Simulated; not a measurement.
How the surface energy of the (110) face of diamond-structure Si moves with the method

No measured value is used here. The 1×1 faces were relaxed with symmetry kept, so the two atoms of the top layer stay level; letting them buckle would lower the surface energy.

| level (code) | value (J/m²) |
|---|---|
| LDA | 1.94 |
| PBE | … |
| r²SCAN | 1.95 |

### Question
Complete the blanks.

### Answer

- PBE, value (J/m²): 1.75

Computed faces are unreconstructed. Each level is taken at its own relaxed cell. The program's density-functional and Hartree–Fock values are scalar-relativistic unless marked +SOC, with PAW data made under PBE.
